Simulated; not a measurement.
Rock-salt VC, treated with PBE (plane waves, PAW).

A relaxed, unreconstructed slab of the (100) face has 12 atoms, two equal faces of 8.632 Å² each and an energy of -18984.0820 eV. A bulk cell of 4 atoms with the same orientation and in-plane k mesh has -6328.4550 eV. Energies are extrapolated to zero smearing.

Settings: plane-wave cutoff 500 eV, 16×16×1 k mesh (along the axes of the cell as run), Fermi–Dirac smearing 0.05 eV, scalar-relativistic PAW data made under PBE.

Worked out: γ = (E_slab − N E_bulk per atom)/2A = [-18984.0820 − 12 × (-6328.4550/4)]/(2 × 8.632) = 0.0743 eV/Å². With 16.022 J/m² per eV/Å² this is 1.19 J/m², or 0.64 eV per surface cell and face.
